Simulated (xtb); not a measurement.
xtb input (GFN1-xTB):

```bash
xtb mol.xyz --gfn 1 --sp --chrg 0 --uhf 1
```
mol.xyz:
```
4

O     -1.08887154    -0.44118669    -0.01223018
C     -0.05027312     0.20044672     0.00177486
O      1.16824354     0.12471821     0.00942801
H     -0.33333734     1.32906756     0.01176824
```

End of the output:

```
         :::::::::::::::::::::::::::::::::::::::::::::::::::::
         ::                     SUMMARY                     ::
         :::::::::::::::::::::::::::::::::::::::::::::::::::::
         :: total energy             -11.955123630917 Eh    ::
         :: gradient norm              0.049505312447 Eh/a0 ::
         :: HOMO-LUMO gap              5.383898615626 eV    ::
         ::.................................................::
         :: SCC energy               -12.036064833653 Eh    ::
         :: -> electrostatic           0.085233779194 Eh    ::
         :: repulsion energy           0.081463929371 Eh    ::
         :: dispersion energy         -0.000522726635 Eh    ::
         :: halogen bond corr.         0.000000000000 Eh    ::
         :: add. restraining           0.000000000000 Eh    ::
         :: total charge               0.000000000000 e     ::
         :::::::::::::::::::::::::::::::::::::::::::::::::::::

           -------------------------------------------------
          |                Property Printout                |
           -------------------------------------------------

    * Orbital Energies and Occupations

         #    Occupation            Energy/Eh            Energy/eV
      -------------------------------------------------------------
         1        2.0000           -0.8582488             -23.3541
         2        2.0000           -0.8546426             -23.2560
         3        2.0000           -0.7178325             -19.5332
         4        2.0000           -0.6835962             -18.6016
         5        2.0000           -0.6748032             -18.3623
         6        2.0000           -0.6385724             -17.3764
         7        2.0000           -0.5683581             -15.4658
         8        2.0000           -0.5617893             -15.2871
         9        1.0000           -0.4885447             -13.2940 (HOMO)
        10                         -0.2906901              -7.9101 (LUMO)
        11                         -0.1862961              -5.0694
        12                          0.1385995               3.7715
        13                          0.2555475               6.9538
        14                          0.8587856              23.3687
      -------------------------------------------------------------
                  HL-Gap            0.1978546 Eh            5.3839 eV
             Fermi-level           -0.4573922 Eh          -12.4463 eV

  Mulliken/CM5 charges         n(s)   n(p)   n(d)
     1O    -0.42081 -0.47172   1.738  4.683  0.000
     2C     0.63171  0.66300   0.933  2.435  0.000
Note: The following floating-point exceptions are signalling: IEEE_DENORMAL
normal termination of xtb
     3O    -0.42081 -0.47172   1.738  4.683  0.000
     4H     0.20991  0.28044   0.790  0.000  0.000

Wiberg/Mayer (AO) data.
largest (>0.10) Wiberg bond orders for each atom

 ---------------------------------------------------------------------------
     #   Z sym  total        # sym  WBO       # sym  WBO       # sym  WBO
 ---------------------------------------------------------------------------
     1   8 O    2.092 --     2 C    1.617     3 O    0.364     4 H    0.111
     2   6 C    3.874 --     3 O    1.617     1 O    1.617     4 H    0.639
     3   8 O    2.092 --     2 C    1.617     1 O    0.364     4 H    0.111
     4   1 H    0.861 --     2 C    0.639     1 O    0.111     3 O    0.111
 ---------------------------------------------------------------------------

Topologies differ in total number of bonds
Writing topology from bond orders to xtbtopo.mol

 dipole moment from electron density (au)
     X       Y       Z
  -0.2974   1.1859   0.0105  total (Debye):    3.108

           -------------------------------------------------
          | TOTAL ENERGY              -11.955123630917 Eh   |
          | GRADIENT NORM               0.049505312447 Eh/α |
          | HOMO-LUMO GAP               5.383898615626 eV   |
           -------------------------------------------------

------------------------------------------------------------------------
------------------------------------------------------------------------
 total:
 SCF:
```
